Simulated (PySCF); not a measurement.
Isomers of C5H11P. Theory: TDDFT CAM-B3LYP/def2-SVPD, vertical, gas phase, core orbitals frozen in the response (PySCF). Geometries: GFN2-xTB; one conformer of each isolated species. Triplets are in the Tamm–Dancoff approximation. 'Strongest' means the level of largest summed f among the lowest 8 singlets; it needn't be the same kind of state in each.

Task: Rank by computed energy of the strongest computed level, lowest first.
A. `[H]/P=C(/C)C(C)C`
B. `C=P[C@H](C)CC`
C. `C=P1(CC)CC1`
D. `C=CP(C)CC`
E. `C=CCPCC`

Result: C (4.76 eV), A (5.26 eV), B (5.62 eV), E (7.22 eV), D (7.52 eV).

```
          SMILES  strongest (eV)  first f ≥ 0.01 (nm)  S1 (eV)  T1 (eV)  HOMO (eV)    S1 mainly
     C=P1(CC)CC1            4.76                  260     4.76     3.54      -6.51  H→L+1 (45%)
[H]/P=C(/C)C(C)C            5.26                  236     4.82     2.71      -8.05  H-1→L (97%)
   C=P[C@H](C)CC            5.62                  221     4.50     2.89      -8.57  H-1→L (74%)
         C=CCPCC            7.22                  198     6.26     4.38      -8.11    H→L (89%)
       C=CP(C)CC            7.52                  186     5.49     4.42      -7.94    H→L (96%)
```

H and L stand for HOMO and LUMO.

Cost: 5 timed runs behind this (TDDFT CAM-B3LYP/def2-SVPD; inputs of 17 atoms) took 38 to 91 s of wall time each (median 72 s), on one thread of Arm Neoverse V1 or Arm Neoverse V2 (where recorded). Some hosts were shared with other jobs.
